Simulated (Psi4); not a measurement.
**BH2 (boron dihydride): UB3LYP/cc-pVTZ (sweep point 6)**

What is the vertical electron affinity of BH2 (boron dihydride) at UB3LYP/cc-pVTZ (sweep point 6)? The job is set up through a Python script.

The calculation is run with Psi4 1.11.

## 1. The molecule

BH2 has 3 atoms, charge 0, and is taken as a doublet. As SMILES, `[BH2]`. Geometry: relaxed at GFN2-xTB.

Bond lengths: B1–H2 1.159 Å, B1–H3 1.159 Å. Angles: H2–B1–H3 128.4°.

## 2. The energy at UB3LYP/cc-pVTZ (sweep point 6)

File bh2.py:

```python
import psi4

psi4.set_memory('1600 MB')
psi4.set_num_threads(1)
psi4.core.set_output_file('output.dat', False)

molecule = psi4.geometry("""
0 2
B      0.262840    -0.166230     0.128640
H      0.280020     0.985320     0.260980
H     -0.542860    -0.819090    -0.389630
symmetry c1
""")

psi4.set_options({
    'basis': 'cc-pVTZ',
    'reference': 'uks',
    'puream': True,
    'scf_type': 'pk',
    'dft_radial_points': 99,
    'dft_spherical_points': 590,
    'maxiter': 150,
})

result, w = psi4.energy('b3lyp', return_wfn=True)
print(f'total energy {result:.8f} hartree = {result * 27.211386:.5f} eV')
```

The run is started by

```
$ python bh2.py
```

output.dat:

```text
[...]
  Running in c1 symmetry.
[...]
  Nuclear repulsion =    4.818243846790337
[...]
  Multiplicity = 2
[...]
  Nalpha       = 4
  Nbeta        = 3
[...]
    Number of basis functions: 58
[...]
   @UKS iter   1:   -25.90912003340141   -4.33447e-01   3.86744e-03 ADIIS/DIIS
[...]
   @UKS iter   6:   -25.94552173153986   -5.24227e-08   6.72434e-07 DIIS
[...]
   @S^2 Observed:                7.514420534E-01
[...]
    Orbital Energies [Eh]
    ---------------------
    Alpha Occupied:
       1A     -6.792339     2A     -0.516472     3A     -0.386368
       4A     -0.215852
    Alpha Virtual:
       5A     -0.091028     6A      0.104241     7A      0.129731
       8A      0.156263     9A      0.161243    10A      0.202056
      11A      0.204365    12A      0.365438    13A      0.382147
      14A      0.387570    15A      0.417231    16A      0.436795
      17A      0.644218    18A      0.662288    19A      0.870649
      20A      0.907427    21A      0.980062    22A      1.007420
      23A      1.129819    24A      1.246860    25A      1.256340
[...]
  @UKS Final Energy:   -25.94552173153986
   => Energetics <=
    Nuclear Repulsion Energy =              4.8182438467903372
    One-Electron Energy =                 -43.1914530645290142
    Two-Electron Energy =                  16.2657737089702721
    DFT Exchange-Correlation Energy =      -3.8380862227714565
    Empirical Dispersion Energy =           0.0000000000000000
    VV10 Nonlocal Energy =                  0.0000000000000000
    Total Energy =                        -25.9455217315398592
[...]
 Multipole Moments:
 ------------------------------------------------------------------------------------
     Multipole            Electronic (a.u.)      Nuclear  (a.u.)        Total (a.u.)
 ------------------------------------------------------------------------------------
 L = 1.  Multiply by 2.5417464519 to convert [e a0] to [Debye]
 Dipole X            :          0.5956775           -0.7593562           -0.1636788
 Dipole Y            :         -0.3402867            0.4338271            0.0935404
 Dipole Z            :          0.0000000            0.0000000            0.0000000
 Magnitude           :                                                    0.1885220
[...]
```

The script printed:

```text
total energy -25.94552173 hartree = -706.01361 eV
```

It took 9.6 s on 1 thread of AMD EPYC 7R43 (Zen 3), shared host; peak memory 0.53 GiB.

## 3. The singlet anion at the same level

File calc.py:

```python
import psi4

psi4.set_memory(1600000000)
psi4.set_num_threads(1)
psi4.core.set_output_file('psi4.out', False)

molecule = psi4.geometry("""
-1 1
B      0.262840    -0.166230     0.128640
H      0.280020     0.985320     0.260980
H     -0.542860    -0.819090    -0.389630
symmetry c1
""")

psi4.set_options({
    'basis': 'cc-pVTZ',
    'puream': True,
    'scf_type': 'pk',
    'dft_radial_points': 99,
    'dft_spherical_points': 590,
})

result = psi4.energy("b3lyp", molecule=molecule)
print(f'b3lyp energy: {result:.10f} Eh')
for k, v in sorted(psi4.core.scalar_variables().items()):
    print(f'{k:45s} {v:18.10f}')
```

The run is started by

```
$ python calc.py
```

psi4.out:

```text
[...]
  Running in c1 symmetry.
[...]
  Nuclear repulsion =    4.818243846790337
[...]
  Multiplicity = 1
[...]
  Nalpha       = 4
  Nbeta        = 4
[...]
    Number of basis functions: 58
[...]
   @RKS iter   1:   -25.72995418521613   -2.54281e-01   8.15203e-03 DIIS/ADIIS
[...]
   @RKS iter   7:   -25.92741738836073   -7.71793e-09   1.44334e-07 DIIS
[...]
    Orbital Energies [Eh]
    ---------------------
    Doubly Occupied:
       1A     -6.474264     2A     -0.231749     3A     -0.111746
       4A      0.108065
[...]
  @RKS Final Energy:   -25.92741738836073
   => Energetics <=
    Nuclear Repulsion Energy =              4.8182438467903372
    One-Electron Energy =                 -45.1840247663465107
    Two-Electron Energy =                  18.4362117973833044
    DFT Exchange-Correlation Energy =      -3.9978482661878596
    Empirical Dispersion Energy =           0.0000000000000000
    VV10 Nonlocal Energy =                  0.0000000000000000
    Total Energy =                        -25.9274173883607268
[...]
 Multipole Moments:
 ------------------------------------------------------------------------------------
     Multipole            Electronic (a.u.)      Nuclear  (a.u.)        Total (a.u.)
 ------------------------------------------------------------------------------------
 L = 1.  Multiply by 2.5417464519 to convert [e a0] to [Debye]
 Dipole X            :         -0.0438569           -0.7593562           -0.8032131
 Dipole Y            :          0.0251386            0.4338271            0.4589656
 Dipole Z            :          0.0000000            0.0000000            0.0000000
 Magnitude           :                                                    0.9250950
[...]
```

On the terminal:

```text
b3lyp energy: -25.9274173884 Eh
CURRENT ENERGY                                    -25.9274173884
CURRENT REFERENCE ENERGY                          -25.9274173884
DD SOLVATION ENERGY                                 0.0000000000
DFT FUNCTIONAL TOTAL ENERGY                       -25.9274173884
DFT TOTAL ENERGY                                  -25.9274173884
DFT VV10 ENERGY                                     0.0000000000
DFT XC ENERGY                                      -3.9978482662
GRID ELECTRONS ALPHA                                3.9999999999
GRID ELECTRONS BETA                                 3.9999999999
GRID ELECTRONS TOTAL                                7.9999999998
NUCLEAR REPULSION ENERGY                            4.8182438468
ONE-ELECTRON ENERGY                               -45.1840247663
PCM POLARIZATION ENERGY                             0.0000000000
PE ENERGY                                           0.0000000000
SCF ITERATION ENERGY                              -25.9274173884
SCF ITERATIONS                                      7.0000000000
SCF TOTAL ENERGY                                  -25.9274173884
TWO-ELECTRON ENERGY                                18.4362117974
XC GRID RADIAL POINTS                              99.0000000000
XC GRID SPHERICAL POINTS                          590.0000000000
XC GRID TOTAL POINTS                           169495.0000000000
```

Run time: 7.5 s. Hardware: 1 thread of AMD EPYC 7R43 (Zen 3), shared host; peak memory 0.52 GiB.

## 4. Results

At UB3LYP/cc-pVTZ (sweep point 6):

```
                                                            quantity         value
                                           doublet BH2: total energy  -25.94552 Eh
                                          doublet BH2: dipole moment        0.48 D
                     doublet BH2: HOMO energy (highest over α and β)      -5.87 eV
                      doublet BH2: LUMO energy (lowest over α and β)      -2.48 eV
                                                   doublet BH2: ⟨S²⟩         0.751
                                         singlet anion: total energy  -25.92742 Eh
                                          singlet anion: HOMO energy       2.94 eV
                                          singlet anion: LUMO energy       4.65 eV
singlet anion: HOMO–LUMO gap (to an unbound level, set by the basis)       1.71 eV
                   vertical electron affinity (to the singlet anion)     -0.493 eV
```

What this shows: The anion lies 0.49 eV (11.4 kcal/mol) above the neutral: the electron isn't bound at this level, and such a value depends on the basis. Without diffuse functions anions come out too high. The HOMO (singlet anion) lies at positive energy, 2.94 eV; only total energies tell whether the electron is bound.
